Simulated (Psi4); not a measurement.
# [C2H2Cl2]+ (SMILES [CH2+][C](Cl)Cl): U-revPBE/aug-cc-pVDZ, part 2 of 2

Psi4 1.11.

## 3. Singlet neutral C2H2Cl2, same level

The input, job.dat:

```
memory 1.6 GB

molecule mol {
  0 1
  C      0.019560     0.788170    -0.001230
  C     -0.014450    -0.578490     0.001010
  Cl     0.272620    -1.459680     1.421360
  Cl    -0.344760    -1.449540    -1.416220
  H     -0.162880     1.352790    -0.907940
  H      0.229910     1.346750     0.903020
  symmetry c1
}

set globals {
  basis                aug-cc-pVDZ
  puream               true
  e_convergence        1e-09
  d_convergence        1e-08
  scf_type             pk
  dft_radial_points    99
  dft_spherical_points 590
}

energy_value, wavefunction = gradient('revpbe', return_wfn=True)
```

Launch:

```bash
$ psi4 job.dat job.out -n 1
```

job.out:

```text
Psi4 1.11 release

gradient() will perform analytic gradient computation.

   => Loading Basis Set <=

    Name: AUG-CC-PVDZ
    Role: ORBITAL
    Keyword: BASIS

         ---------------------------------------------------------
                                   SCF
                              RKS Reference
                        1 Threads,   1525 MiB Core
         ---------------------------------------------------------

  ==> Geometry <==

    Molecular point group: c1
    Full point group: C1

    Geometry (in Angstrom), charge = 0, multiplicity = 1:

       Center              X                  Y                   Z               Mass
    ------------   -----------------  -----------------  -----------------  -----------------
         C            0.044507314347     1.793817600140    -0.003024011297    12.000000000000
         C            0.010497314347     0.427157600140    -0.000784011297    12.000000000000
         CL           0.297567314347    -0.454032399860     1.419565988703    34.968852682000
         CL          -0.319812685653    -0.443892399860    -1.418014011297    34.968852682000
         H           -0.137932685653     2.358437600140    -0.909734011297     1.007825032230
         H            0.254857314347     2.352397600140     0.901225988703     1.007825032230

  Running in c1 symmetry.

  Rotational constants: A =      0.25494  B =      0.11300  C =      0.07830 [cm^-1]
  Rotational constants: A =   7642.92923  B =   3387.74309  C =   2347.29852 [MHz]
  Nuclear repulsion =  190.955484508125068

  Charge       = 0
  Multiplicity = 1
  Electrons    = 48
  Nalpha       = 24
  Nbeta        = 24

  ==> Algorithm <==

  SCF Algorithm Type is PK.
  DIIS enabled.
  MOM disabled.
  Fractional occupation disabled.
  Guess Type is SAD.
  Energy threshold   = 1.00e-09
  Density threshold  = 1.00e-08
  Integral threshold = 1.00e-12

  ==> Primary Basis <==

  Basis Set: AUG-CC-PVDZ
    Blend: AUG-CC-PVDZ
    Number of shells: 50
    Number of basis functions: 118
    Number of Cartesian functions: 126
    Spherical Harmonics?: true
    Max angular momentum: 2

  ==> DFT Potential <==

   => LibXC <=

    Version 7.1.2

   => Composite Functional: REVPBE <=

    revPBE GGA Exchange-Correlation Functional

    Deriv               =              1
    GGA                 =           TRUE
    Meta                =          FALSE

    Exchange Hybrid     =          FALSE
    MP2 Hybrid          =          FALSE

   => Exchange Functionals <=

    1.0000   XC_GGA_X_PBE_R

   => Correlation Functionals <=

    1.0000     XC_GGA_C_PBE

   => LibXC Density Thresholds  <==

    XC_GGA_C_PBE:  1.00E-12
    XC_GGA_X_PBE_R:  1.00E-15

   => Molecular Quadrature <=

    Radial Scheme          =       TREUTLER
    Pruning Scheme         =           NONE
    Nuclear Scheme         =       TREUTLER

    Blocking Scheme        =         OCTREE
    BS radius alpha        =              1
    Pruning alpha          =              1
    Radial Points          =             99
    Spherical Points       =            590
    Total Points           =         336972
    Total Blocks           =           2491
    Max Points             =            256
    Max Functions          =            118
    Weights Tolerance      =       1.00E-15

  ==> Integral Setup <==

  Using in-core PK algorithm.
   Calculation information:
      Number of atoms:                   6
      Number of AO shells:              50
      Number of primitives:            170
      Number of atomic orbitals:       126
      Number of basis functions:       118

      Integral cutoff                 1.00e-12
      Number of threads:                 1

  Performing in-core PK
  Using 49301462 doubles for integral storage.
  We computed 810998 shell quartets total.
  Whereas there are 813450 unique shell quartets.

  ==> DiskJK: Disk-Based J/K Matrices <==

    J tasked:                  Yes
    K tasked:                   No
    wK tasked:                  No
    Memory [MiB]:             1029
    Schwarz Cutoff:          1E-12

  Cached 10.0% of DFT collocation blocks in 0.110 [GiB].

  Minimum eigenvalue in the overlap matrix is 1.1607720402E-04.
  Reciprocal condition number of the overlap matrix is 1.3101854493E-05.
    Using symmetric orthogonalization.

  ==> Pre-Iterations <==

  SCF Guess: Superposition of Atomic Densities via on-the-fly atomic UHF (no occupation information).

   -------------------------
    Irrep   Nso     Nmo
   -------------------------
     A        118     118
   -------------------------
    Total     118     118
   -------------------------

  ==> Iterations <==

                        Total Energy        Delta E     RMS |[F,P]|

   @RKS iter SAD:  -997.46680299973070   -9.97467e+02   0.00000e+00
   @RKS iter   1:  -997.05966124439942    4.07142e-01   8.35701e-03 DIIS/ADIIS
   @RKS iter   2:  -994.12735805948478    2.93230e+00   1.66637e-02 DIIS/ADIIS
   @RKS iter   3:  -997.48681069111467   -3.35945e+00   4.17966e-03 DIIS/ADIIS
   @RKS iter   4:  -997.48441311414206    2.39758e-03   4.06437e-03 DIIS/ADIIS
   @RKS iter   5:  -997.61504868210011   -1.30636e-01   4.80963e-04 DIIS/ADIIS
   @RKS iter   6:  -997.61716486692069   -2.11618e-03   1.27558e-04 DIIS/ADIIS
   @RKS iter   7:  -997.61730697943426   -1.42113e-04   2.00111e-05 DIIS
   @RKS iter   8:  -997.61731040844518   -3.42901e-06   2.98963e-06 DIIS
   @RKS iter   9:  -997.61731047449439   -6.60492e-08   5.60503e-07 DIIS
   @RKS iter  10:  -997.61731047736271   -2.86832e-09   8.56287e-08 DIIS
   @RKS iter  11:  -997.61731047740454   -4.18368e-11   4.88468e-08 DIIS
   @RKS iter  12:  -997.61731047742603   -2.14868e-11   7.50187e-09 DIIS
  Energy and wave function converged.

  ==> Post-Iterations <==

   Electrons on quadrature grid:
      Ntotal   =   48.0000004437 ; deviation = 4.437e-07

    Orbital Energies [Eh]
    ---------------------

    Doubly Occupied:

       1A   -100.722494     2A   -100.722466     3A    -10.028300
       4A     -9.929477     5A     -9.210155     6A     -9.210122
       7A     -7.029374     8A     -7.029347     9A     -7.017740
      10A     -7.017715    11A     -7.017037    12A     -7.017012
      13A     -0.862514    14A     -0.783748    15A     -0.678989
      16A     -0.527154    17A     -0.454602    18A     -0.429969
      19A     -0.376845    20A     -0.369079    21A     -0.307431
      22A     -0.301831    23A     -0.284119    24A     -0.227518

    Virtual:

      25A     -0.063966    26A     -0.033838    27A     -0.013239
      28A      0.000513    29A      0.013059    30A      0.014927
      31A      0.050684    32A      0.062223    33A      0.070193
      34A      0.078128    35A      0.081793    36A      0.083604
      37A      0.104371    38A      0.109107    39A      0.112873
      40A      0.119221    41A      0.125914    42A      0.131519
      43A      0.132187    44A      0.180738    45A      0.194279
      46A      0.200015    47A      0.226402    48A      0.232931
      49A      0.244860    50A      0.245819    51A      0.300819
      52A      0.310795    53A      0.312739    54A      0.331158
      55A      0.339390    56A      0.354032    57A      0.376873
      58A      0.380335    59A      0.425381    60A      0.425830
      61A      0.441739    62A      0.464020    63A      0.471564
      64A      0.484893    65A      0.494317    66A      0.523775
      67A      0.528012    68A      0.546661    69A      0.569894
      70A      0.581720    71A      0.591586    72A      0.637114
      73A      0.650610    74A      0.685294    75A      0.714252
      76A      0.766051    77A      0.786615    78A      0.796496
      79A      0.820376    80A      0.837014    81A      0.885002
      82A      0.899927    83A      0.946897    84A      1.007496
      85A      1.046295    86A      1.049833    87A      1.082048
      88A      1.085157    89A      1.120178    90A      1.132688
      91A      1.138064    92A      1.149355    93A      1.152768
      94A      1.179931    95A      1.181880    96A      1.224492
      97A      1.285509    98A      1.301639    99A      1.346312
     100A      1.378936   101A      1.415788   102A      1.540938
     103A      1.593246   104A      1.602779   105A      1.627309
     106A      1.690098   107A      1.767215   108A      1.809908
     109A      1.878996   110A      1.920147   111A      1.951676
     112A      1.955952   113A      1.985484   114A      2.220038
     115A      2.253987   116A      2.320800   117A      2.700149
     118A      2.831126

    Final Occupation by Irrep:
              A
    DOCC [    24 ]
    NA   [    24 ]
    NB   [    24 ]

  @RKS Final Energy:  -997.61731047742603

   => Energetics <=

    Nuclear Repulsion Energy =            190.9554845081250676
    One-Electron Energy =               -1753.6545257466450494
    Two-Electron Energy =                 632.9462937203286401
    DFT Exchange-Correlation Energy =     -67.8645629592345614
    Empirical Dispersion Energy =           0.0000000000000000
    VV10 Nonlocal Energy =                  0.0000000000000000
    Total Energy =                       -997.6173104774260310

Computation Completed

Properties will be evaluated at   0.000000,   0.000000,   0.000000 [a0]

Properties computed using the SCF density matrix

 Multipole Moments:

 ------------------------------------------------------------------------------------
     Multipole            Electronic (a.u.)      Nuclear  (a.u.)        Total (a.u.)
 ------------------------------------------------------------------------------------

 L = 1.  Multiply by 2.5417464519 to convert [e a0] to [Debye]
 Dipole X            :         -0.1198479            0.1299774            0.0101295
 Dipole Y            :         -4.8315802            5.2382543            0.4066741
 Dipole Z            :          0.0085659           -0.0093967           -0.0008309
 Magnitude           :                                                    0.4068011

 ------------------------------------------------------------------------------------

	total time  =         21 seconds =       0.35 minutes

         ------------------------------------------------------------
                                   SCF GRAD
         ------------------------------------------------------------

  ==> Geometry <==

    Molecular point group: c1
    Full point group: C1

    Geometry (in Angstrom), charge = 0, multiplicity = 1:

       Center              X                  Y                   Z               Mass
    ------------   -----------------  -----------------  -----------------  -----------------
         C            0.044507314347     1.793817600140    -0.003024011297    12.000000000000
         C            0.010497314347     0.427157600140    -0.000784011297    12.000000000000
         CL           0.297567314347    -0.454032399860     1.419565988703    34.968852682000
         CL          -0.319812685653    -0.443892399860    -1.418014011297    34.968852682000
         H           -0.137932685653     2.358437600140    -0.909734011297     1.007825032230
         H            0.254857314347     2.352397600140     0.901225988703     1.007825032230

  Nuclear repulsion =  190.955484508125068

  ==> Basis Set <==

  Basis Set: AUG-CC-PVDZ
    Blend: AUG-CC-PVDZ
    Number of shells: 50
    Number of basis functions: 118
    Number of Cartesian functions: 126
    Spherical Harmonics?: true
    Max angular momentum: 2

  ==> DirectJKGrad: Integral-Direct SCF Gradients <==

    Gradient:                    1
    J tasked:                  Yes
    K tasked:                   No
    wK tasked:                  No
    Integrals threads:           1
    Schwarz Cutoff:          1E-12

  ==> DFT Potential <==

   => LibXC <=

    Version 7.1.2

   => Composite Functional: REVPBE <=

    revPBE GGA Exchange-Correlation Functional

    Deriv               =              1
    GGA                 =           TRUE
    Meta                =          FALSE

    Exchange Hybrid     =          FALSE
    MP2 Hybrid          =          FALSE

   => Exchange Functionals <=

    1.0000   XC_GGA_X_PBE_R

   => Correlation Functionals <=

    1.0000     XC_GGA_C_PBE

   => LibXC Density Thresholds  <==

    XC_GGA_C_PBE:  1.00E-12
    XC_GGA_X_PBE_R:  1.00E-15

   => Molecular Quadrature <=

    Radial Scheme          =       TREUTLER
    Pruning Scheme         =           NONE
    Nuclear Scheme         =       TREUTLER

    Blocking Scheme        =         OCTREE
    BS radius alpha        =              1
    Pruning alpha          =              1
    Radial Points          =             99
    Spherical Points       =            590
    Total Points           =         336972
    Total Blocks           =           2491
    Max Points             =            256
    Max Functions          =            118
    Weights Tolerance      =       1.00E-15

  -Total Gradient:
     Atom            X                  Y                   Z
    ------   -----------------  -----------------  -----------------
       1        0.000548006734     0.020646500595     0.000124242644
       2       -0.001329363680    -0.052674840238     0.000046892022
       3       -0.004103318352     0.018259921858    -0.021038496489
       4        0.005004919340     0.018060683895     0.020945887378
       5        0.001736311650    -0.002179818605     0.008152949250
       6       -0.001856729406    -0.002120338726    -0.008231452301

	total time  =         19 seconds =       0.32 minutes

    Psi4 run time: 0:00:40.76
```

Run time: 42 s. Hardware: 1 thread of AMD EPYC 9R45 (Zen 5), shared host; peak memory 0.8 GiB.

## 4. Outcome

This closing draws on all 2 parts.

At U-revPBE/aug-cc-pVDZ:

| quantity | value |
| --- | --- |
| doublet [C2H2Cl2]+: total energy | -997.27554 Eh |
| doublet [C2H2Cl2]+: HOMO energy (highest over α and β) | -13.51 eV |
| doublet [C2H2Cl2]+: LUMO energy (lowest over α and β) | -12.40 eV |
| doublet [C2H2Cl2]+: ⟨S²⟩ | 0.753 |
| doublet [C2H2Cl2]+: largest force on an atom | 2.132 eV/Å |
| singlet neutral C2H2Cl2: total energy | -997.61731 Eh |
| singlet neutral C2H2Cl2: dipole moment | 1.03 D |
| singlet neutral C2H2Cl2: HOMO energy | -6.19 eV |
| singlet neutral C2H2Cl2: LUMO energy | -1.74 eV |
| singlet neutral C2H2Cl2: HOMO–LUMO gap | 4.45 eV |
| singlet neutral C2H2Cl2: largest force on an atom | 2.710 eV/Å |
| vertical electron affinity (to the singlet neutral) | 9.300 eV |

What this shows: At fixed nuclei the extra electron is bound by 9.30 eV (897 kJ/mol). The largest force (doublet [C2H2Cl2]+) is 2.13 eV/Å: the shape isn't a stationary point for this species at this level.
